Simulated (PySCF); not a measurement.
# Calibrating a computed proton affinity (−ΔH)

Computed at M06-2X/def2-TZVP // PBE0-D3(BJ)/def2-SVP with PySCF (density fitting, grid level 3). Thermal corrections: PBE0-D3(BJ)/def2-SVP frequencies, unscaled, ideal gas at 298.15 K and 1 bar, quasi-RRHO entropy.

| molecule | computed / kJ/mol | measured / kJ/mol |
| --- | --- | --- |
| nitrogen molecule, `N#N` (N2) | 480 | 494 |
| `O` (H2O) | 693 | 691 |
| `C=CC` (C3H6) | 748 | 752 |
| phosphine, `P` (PH3) | 778 | 785 |
| 1-propanethiol, `CCCS` (C3H8S) | 792 | 795 |
| hydrazine, `NN` (H4N2) | 858 | ? |
| methylamine, `CN` (CH5N) | 893 | 899 |

Fit a straight line to the complete rows and predict the measured value of hydrazine, `NN` (H4N2).

measured = 19.5 + 0.9806·computed (6 points, rms 4 kJ/mol, correlation 0.999). At 858 this gives 861 kJ/mol; the measured value is 853 kJ/mol, so the fit is off by 8.

Measured values: NIST Chemistry WebBook, evaluated or the median of agreeing entries.

(hydrazine) Hardware: 1 thread of Arm Neoverse N1, shared with other jobs. Command: `OMP_NUM_THREADS=1 python redox_run.py task.json out`. Structures, frequencies and single points: 76 s.
